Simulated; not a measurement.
Input file for the program: R-PBE/def2-TZVPPD on C2H6 (SMILES CC) with ghost functions, monomers drawn apart or pushed together. Files ending in .json are basis or fitting sets from the Basis Set Exchange.

Input:
```yaml
crystal:
  periodic: [false, false, false]
  atoms:
    - {symbol: C, position_ang: [-0.78218392, -0.16751540, 3.54665948]}
    - {symbol: C, position_ang: [0.70320682, 0.14568396, 3.39114800]}
    - {symbol: H, position_ang: [-1.31600835, 0.66309992, 4.01262449]}
    - {symbol: H, position_ang: [-0.93790379, -1.05071364, 4.16930689]}
    - {symbol: H, position_ang: [-1.25268902, -0.36173438, 2.58068557]}
    - {symbol: H, position_ang: [0.86164926, 1.03131989, 2.77283045]}
    - {symbol: H, position_ang: [1.23730037, -0.68304603, 2.92175266]}
    - {symbol: H, position_ang: [1.17231184, 0.33233118, 4.35910709]}
basis:
  gaussian:
    orbitals: def2-TZVPPD.json
    ghost_atoms:
      - {symbol: C, position_ang: [-0.17962705, -0.32882657, 0.15073837]}
      - {symbol: O, position_ang: [0.61043520, 0.46425147, 0.04112421]}
hamiltonian:
  xc: {name: PBE}
scf: {lower_state_search: off}
```

**Question.** What total energy does the run end on?

**Answer.** -79.7328 hartree.
